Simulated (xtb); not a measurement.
C4H4N, charge +1, singlet, geometry from GFN2-xTB of the parent state (a state made from the parent by changing its charge).

xtb was given this input:
```
$ xtb mol.xyz --gfn 0 --chrg 1 --uhf 0 --json

# file mol.xyz
9

H     -0.00306512     0.07735829     2.15139521
N     -0.00173582     0.06478905     1.14577413
C     -0.00544177     1.14296516     0.34032033
C      0.00416020    -1.05198339     0.35633521
C     -0.00219146     0.77883833    -0.96507126
C      0.00402130    -0.64308464    -0.94873942
H      0.00794089    -2.03683772     0.77993376
H     -0.00387345     1.41173950    -1.82730995
H      0.00785878    -1.26619621    -1.82150703
```

Problem. What does this run give for the HOMO-LUMO gap, partial charges in atom order, total energy?

Solution. 
HOMO-LUMO gap: 0.54 eV
partial charges in atom order: H1 0.47, N2 -0.73, C3 0.42, C4 0.29, C5 -0.05, C6 -0.04, H7 0.19, H8 0.24, H9 0.23
total energy: -11.731003 Ha
